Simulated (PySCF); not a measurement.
# C₂F₂N radical: open-shell or spin-flip excitations

Aim: compute the open-shell or spin-flip excitations of C₂F₂N radical (`N#C[C](F)F`).

Programs: PySCF 2.14.0, with routines of our own; each step states its level. All values are computed. Atoms count from 0.

### 1 The starting structure

5 atoms, charge 0, multiplicity 2; geometry from: GFN2-xTB.

### 2 Open-shell or spin-flip excitations: unrestricted TDA PBE0/def2-SVPD

Job settings and geometry (Å):

```
{"job": {"kind": "uabs", "xc": "PBE0", "basis": "def2-SVPD", "nstates": 10, "tda": true}, "charge": 0, "multiplicity": 2}
N      2.040379    -0.029660     0.073305
C      0.882476    -0.011857     0.028279
C     -0.482375     0.008084    -0.020799
F     -1.202215     1.113133    -0.014223
F     -1.229643    -1.076847    -0.083747
```

Level: unrestricted TDA PBE0/def2-SVPD, vertical, gas phase, core orbitals frozen in the response.

Command:

```bash
$ OMP_NUM_THREADS=1 python excited_run.py task.json out
```

The driver reads the jobs from task.json and runs them one after another.

The log of the run:

```text
coarse grid: 5408 points
cycle   1  E = -329.8116055058  dE =  8.855e-01  |g| = 5.239e-01  |ddm| = 2.063e+00
cycle   2  E = -329.4019233943  dE =  4.097e-01  |g| = 1.091e+00  |ddm| = 1.409e+00
cycle   3  E = -329.9251009629  dE = -5.232e-01  |g| = 1.679e-01  |ddm| = 1.056e+00
cycle   4  E = -329.9353838900  dE = -1.028e-02  |g| = 6.567e-02  |ddm| = 1.918e-01
cycle   5  E = -329.9374852998  dE = -2.101e-03  |g| = 1.186e-02  |ddm| = 7.483e-02
cycle   6  E = -329.9376074787  dE = -1.222e-04  |g| = 6.268e-03  |ddm| = 2.006e-02
cycle   7  E = -329.9376539073  dE = -4.643e-05  |g| = 2.751e-03  |ddm| = 1.440e-02
cycle   8  E = -329.9376662925  dE = -1.239e-05  |g| = 1.057e-03  |ddm| = 7.066e-03
cycle   9  E = -329.9376701324  dE = -3.840e-06  |g| = 5.331e-04  |ddm| = 4.264e-03
final grid: 56616 points
cycle  10  E = -329.9796487584  dE = -1.482e-05  |g| = 3.443e-03  |ddm| = 2.097e-02
cycle  11  E = -329.9796441034  dE =  4.655e-06  |g| = 5.146e-03  |ddm| = 7.519e-03
cycle  12  E = -329.9796535042  dE = -9.401e-06  |g| = 7.072e-04  |ddm| = 4.251e-03
cycle  13  E = -329.9796537335  dE = -2.292e-07  |g| = 3.395e-04  |ddm| = 8.165e-04
cycle  14  E = -329.9796538385  dE = -1.051e-07  |g| = 1.462e-04  |ddm| = 4.976e-04
cycle  15  E = -329.9796539110  dE = -7.247e-08  |g| = 6.132e-05  |ddm| = 6.570e-04
cycle  16  E = -329.9796539237  dE = -1.274e-08  |g| = 3.109e-05  |ddm| = 3.354e-04
cycle  17  E = -329.9796539247  dE = -9.700e-10  |g| = 5.284e-06  |ddm| = 8.377e-05
converged SCF energy = -329.9796539247

Static polarisability (au): isotropic 30.652, principal 21.156 25.552 45.249

<S^2> of the reference = 0.7686 (exact 0.7500)

Excitations
state   eV       nm        f      <S^2>   main configurations
  1   3.8742    320.0   0.00000   0.787   Ha->La 0.98
  2   5.2544    236.0   0.00000   0.860   H-1b->Lb 0.96
  3   5.2758    235.0   0.01381   0.948   Hb->Lb 0.76, Ha->L+3a 0.13, H-1a->La 0.09
  4   5.6314    220.2   0.00635   0.897   H-2b->Lb 0.96
  5   6.0168    206.1   0.00058   2.655   H-1b->L+1b 0.51, H-1a->La 0.41
  6   6.1509    201.6   0.00611   0.780   Ha->L+1a 0.97
  7   6.8237    181.7   0.00023   2.755   H-2b->L+1b 0.56, H-2a->La 0.42
  8   6.9865    177.5   0.00000   2.343   Hb->L+1b 0.85, H-3a->La 0.10
  9   7.3342    169.0   0.00320   0.780   Ha->L+2a 0.94
 10   7.4041    167.5   0.07489   0.762   Ha->L+3a 0.66, H-1b->L+1b 0.13, H-1a->La 0.13
```

Wall time 19 s (1 thread of Arm Neoverse N1, shared host); peak memory 0.43 GiB.

From this job:

| quantity | value |
| --- | --- |
| ⟨S²⟩ | 0.769 |

Löwdin spin populations:

| atom | value (e) |
| --- | --- |
| N0 | 0.33 |
| C1 | -0.01 |
| C2 | 0.47 |
| F3 | 0.11 |
| F4 | 0.11 |

With diffuse functions Löwdin's scheme smears the spin, so small populations can have the wrong sign.

The fields below are evaluated on a grid from the run's orbitals.

ELF in a plane through or near 5 of the atoms.

Ten even steps from '0' (0.00) to '9' (0.96):
```
0000000000000000000000000000
0000000000000000000000000000
0000000000000000000000000000
0000000000000001111000000000
0000000000000024554310000000
0000000112200036887520000000
0000234433530027937842000000
0002467655763126857952000000
0036799878856735878741000000
0047899438463916231000000000
0047899538463916231000000000
0036799878856735878741000000
0002467655763126866952000000
0000234433531027937842000000
0000000112200036887520000000
0000000000000024554310000000
0000000000000001111000000000
0000000000000000000000000000
0000000000000000000000000000
0000000000000000000000000000
```
The map spans 9.3 Å across and 7.4 Å up, centred on the molecule. Atoms in the plane (x, y in Å): N0 (-2.0, 0.0), C1 (-0.9, 0.0), C2 (0.5, 0.0), F3 (1.2, 1.1), F4 (1.2, -1.1).

log10 of the density (e/Å³) in the same plane.

Ten even steps from ' ' (-4.0) to '@' (3.2):
```
                                                        
                                                        
                            ............                
                  ..........::::------::....            
          ....::::::::::::::--========----::..          
      ....::::::::::::::::--====++++++==--::..          
    ..::::------------------==++**##**++==--::          
    ..::----==================++**%%**++==--::..        
  ..::----==++++++++++++++++++++******++==--::..        
  ..::--==++++********##**++**##**++====--::::..        
  ..::--==++++**##****##**++**##**++====--::..          
  ..::----==++++++++++++++++++++******++==--::..        
    ..::----==================++**@@**++==--::..        
    ..::::------------------==++**##**++==--::..        
      ....::::::::::::::::--====++++++==--::..          
          ......::::::::::::--========----::..          
                  ..........::::------::....            
                            ............                
                                                        
                                                        
```
The map spans 9.3 Å across and 7.4 Å up, centred on the molecule. Atoms in the plane (x, y in Å): N0 (-2.0, 0.0), C1 (-0.9, 0.0), C2 (0.5, 0.0), F3 (1.2, 1.1), F4 (1.2, -1.1).

On the surface of density 0.002 e/bohr³ the electrostatic potential runs from -1.23 V near N0 to 1.54 V near C2.

The spin density lies nearest to C2 45 %; N0 29 %; C1 11 % (beta excess); F3, F4 about 7 % each.

### 3 Open-shell or spin-flip excitations: unrestricted TDDFT PBE0/6-31++G**

Job settings and geometry (Å):

```
{"job": {"kind": "uabs", "xc": "PBE0", "basis": "6-31++G**", "nstates": 25, "tda": false, "scf": {"damp": 0.3, "fallback": true}}, "charge": 0, "multiplicity": 2}
N      2.040379    -0.029660     0.073305
C      0.882476    -0.011857     0.028279
C     -0.482375     0.008084    -0.020799
F     -1.202215     1.113133    -0.014223
F     -1.229643    -1.076847    -0.083747
```

Method: unrestricted TDDFT PBE0/6-31++G**, vertical, gas phase, core orbitals frozen in the response.

The log of the run:

```text
damping 0.30 in the first 6 cycles
final grid: 56616 points
cycle   1  E = -330.0981525949  dE =  9.339e-01  |g| = 5.144e-01  |ddm| = 2.159e+00
cycle   2  E = -330.0349424110  dE =  6.321e-02  |g| = 6.375e-01  |ddm| = 9.113e-01
cycle   3  E = -329.8948305350  dE =  1.401e-01  |g| = 8.432e-01  |ddm| = 1.041e+00
cycle   4  E = -329.6073916771  dE =  2.874e-01  |g| = 1.099e+00  |ddm| = 1.519e+00
cycle   5  E = -329.2899077579  dE =  3.175e-01  |g| = 1.392e+00  |ddm| = 1.869e+00
cycle   6  E = -323.7166001958  dE =  5.573e+00  |g| = 2.701e+00  |ddm| = 3.125e+01
cycle   7  E = -262.1567465078  dE =  6.156e+01  |g| = 7.863e+00  |ddm| = 1.481e+03
cycle   8  E = -324.7778709576  dE = -6.262e+01  |g| = 3.097e+00  |ddm| = 1.439e+03
cycle   9  E = -329.8294492113  dE = -5.052e+00  |g| = 8.909e-01  |ddm| = 8.751e+01
cycle  10  E = -330.1543920792  dE = -3.249e-01  |g| = 4.162e-01  |ddm| = 8.622e-01
cycle  11  E = -330.2091174343  dE = -5.473e-02  |g| = 1.607e-01  |ddm| = 2.643e-01
cycle  12  E = -330.2195596505  dE = -1.044e-02  |g| = 6.970e-02  |ddm| = 1.735e-01
cycle  13  E = -330.2219845295  dE = -2.425e-03  |g| = 9.820e-03  |ddm| = 7.508e-02
cycle  14  E = -330.2220940806  dE = -1.096e-04  |g| = 4.425e-03  |ddm| = 2.002e-02
cycle  15  E = -330.2221343037  dE = -4.022e-05  |g| = 2.291e-03  |ddm| = 1.204e-02
cycle  16  E = -330.2221533673  dE = -1.906e-05  |g| = 9.096e-04  |ddm| = 1.297e-02
cycle  17  E = -330.2221548875  dE = -1.520e-06  |g| = 2.983e-04  |ddm| = 2.638e-03
cycle  18  E = -330.2221552167  dE = -3.292e-07  |g| = 1.920e-04  |ddm| = 1.453e-03
cycle  19  E = -330.2221552462  dE = -2.958e-08  |g| = 9.303e-05  |ddm| = 2.860e-04
cycle  20  E = -330.2221552563  dE = -1.001e-08  |g| = 3.412e-05  |ddm| = 2.222e-04
cycle  21  E = -330.2221552571  dE = -8.257e-10  |g| = 1.271e-05  |ddm| = 5.369e-05
converged SCF energy = -330.2221552571

Static polarisability (au): isotropic 28.207, principal 17.330 22.188 45.102

<S^2> of the reference = 0.7681 (exact 0.7500)

Excitations
state   eV       nm        f      <S^2>   main configurations
  1   3.7711    328.8   0.00000   0.793   Ha->La 0.98
  2   5.0517    245.4   0.01126   1.212   Hb->Lb 0.68, H-1a->La 0.15
  3   5.1973    238.6   0.00000   0.891   H-1b->Lb 0.95
  4   5.6701    218.7   0.00174   2.424   H-1b->L+1b 0.46, H-1a->La 0.34, Hb->Lb 0.14
  5   5.6824    218.2   0.00739   0.906   H-2b->Lb 0.95
  6   5.8799    210.9   0.00499   0.779   Ha->L+1a 0.96
  7   6.8085    182.1   0.00023   2.755   H-2b->L+1b 0.56, H-2a->La 0.41
  8   6.8522    180.9   0.00280   0.781   Ha->L+2a 0.88
  9   6.8619    180.7   0.00000   2.355   Hb->L+1b 0.83, H-3a->La 0.12
 10   7.2302    171.5   0.06420   0.763   Ha->L+3a 0.57, Ha->L+5a 0.14, H-1b->L+1b 0.11, H-1a->La 0.10
 11   7.6987    161.0   0.01522   0.774   Ha->L+5a 0.67, Ha->L+3a 0.29
 12   7.8677    157.6   0.00000   0.865   Ha->L+4a 0.67, H-3a->La 0.27
 13   7.9317    156.3   0.00000   0.955   H-3a->La 0.54, Ha->L+4a 0.32, Hb->L+1b 0.09
 14   8.0942    153.2   0.00000   0.789   H-3b->Lb 0.96
 15   8.3132    149.1   0.00329   0.790   Ha->L+6a 0.78
 16   8.4848    146.1   0.04831   0.780   H-4b->Lb 0.51, H-2a->La 0.27, H-2b->L+1b 0.20
 17   8.5961    144.2   0.00014   0.780   H-4b->Lb 0.45, H-2a->La 0.30, H-2b->L+1b 0.22
 18   8.7089    142.4   0.00142   0.791   H-5b->Lb 0.96
 19   8.9504    138.5   0.03241   0.794   Ha->L+8a 0.96
 20   8.9780    138.1   0.01004   0.787   Ha->L+9a 0.85, Ha->L+6a 0.11
 21   8.9943    137.8   0.00000   0.791   Ha->L+7a 0.98
 22   9.6053    129.1   0.43366   1.414   H-3a->L+5a 0.22, H-1a->La 0.22, H-1b->L+1b 0.15, H-3a->L+3a 0.15
 23   9.7395    127.3   0.02575   1.922   Hb->L+2b 0.93
 24   9.7502    127.2   0.00022   2.759   H-1b->L+2b 0.47, H-1a->L+1a 0.41
 25   9.8716    125.6   0.04488   0.881   H-1a->L+1a 0.49, H-1b->L+2b 0.42
```

Wall time 33 s (1 thread of Arm Neoverse N1, shared host); peak memory 0.43 GiB.

In short:

| quantity | value |
| --- | --- |
| ⟨S²⟩ | 0.768 |

### 4 Results

| quantity | value |
| --- | --- |
| lowest and brightest state of nearly pure spin, of 10 (step 2, unrestricted TDA PBE0/def2-SVPD) | 3.87 eV; 7.40 eV, f = 0.075 |
| surface potential, least and greatest | -1.23 V and 1.54 V |
| lowest and brightest state of nearly pure spin, of 25 (step 3, unrestricted TDDFT PBE0/6-31++G**) | 3.77 eV; 7.23 eV, f = 0.064 |

**Reading.** States whose ⟨S²⟩ lies well above the reference's are mixtures of spin states, an artefact of the unrestricted response, and are left out of the summary. The lowest state of nearly pure spin runs from 3.77 to 3.87 eV over the runs.
